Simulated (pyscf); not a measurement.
Thermochemistry of product channels of `[OH][Hf]([F])([F])[F]` + `[H][H]` on the singlet surface, in kcal/mol, from ωB97M-D3(BJ)/def2-TZVP energies (ideal gas, 1 atm, RRHO with modes under 100 cm⁻¹ raised to 100, one conformer, R ln 2 for chiral ones without a mode under 150 cm⁻¹). Single points on ωB97X-D3(BJ)/def2-SVP structures (PySCF, gas phase).

| products | ΔE | ΔH(298 K) | ΔG(600 K) | ΔG(900 K) |
|---|---|---|---|---|
| `[OH2]` + `[F][HfH]([F])[F]` | ___ | +39.5 | +36.3 | +35.6 |
| `[OH][HfH]([F])[F]` + `[FH]` | +47.1 | +48.8 | +44.9 | ___ |

### Question
What belongs in the gaps?

### Answer

- `[OH2]` + `[F][HfH]([F])[F]`, ΔE: +37.1
- `[OH][HfH]([F])[F]` + `[FH]`, ΔG(900 K): +43.3

These are energies of the channels, which say nothing of barriers. Elements past Kr carry the def2 core potentials, without spin-orbit coupling.
